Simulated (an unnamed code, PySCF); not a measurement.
System: BH, net charge 0, triplet state. This is an excited triplet: at this geometry the singlet lies 1.31 eV lower at CCSD(T)/CBS(aug-cc-pVTZ,aug-cc-pVQZ). 
Coordinates optimised at B3LYP-D3(BJ)/def2-TZVP (unnamed code):
```
B
H 1 1.1920
```
Charge 0, spin multiplicity 3.

Total electronic energies in hartree. Valence correlation only, unless marked. Open shells are spin-unrestricted. Spin-orbit coupling is left out. No relativistic terms. CBS marks a two-point X^-3 extrapolation of the correlation energy; Hartree-Fock from the larger set (for Q and 5 zeta extrapolated as (X+1)exp(-9√X)).

```json
[
 {"level": "HF/STO-3G", "program": "unnamed code", "energy (Eh)": "-24.75061"},
 {"level": "revPBE-D3(BJ)/def2-TZVPD", "program": "unnamed code + dftd3", "energy (Eh)": "-25.25014"},
 {"level": "revPBE/def2-TZVPD", "program": "unnamed code", "energy (Eh)": "-25.24932"},
 {"level": "TPSSh-D4/def2-TZVPD", "program": "PySCF + dftd4", "energy (Eh)": "-25.26331"},
 {"level": "CAM-B3LYP-D3(BJ)/def2-TZVPD", "program": "unnamed code + dftd3", "energy (Eh)": "-25.23195"},
 {"level": "B2GP-PLYP/def2-TZVPD", "program": "unnamed code", "energy (Eh)": "-25.21721"},
 {"level": "SCS-MP2/cc-pVQZ", "program": "unnamed code", "energy (Eh)": "-25.17367"},
 {"level": "CCSD(T)/6-31G*", "program": "unnamed code", "energy (Eh)": "-25.15421"},
 {"level": "CCSD(T)/CBS(cc-pVQZ,cc-pV5Z)", "program": "unnamed code", "energy (Eh)": "-25.1885"}
]
```

Totals of different functionals don't rank their quality; only differences between species are comparable.
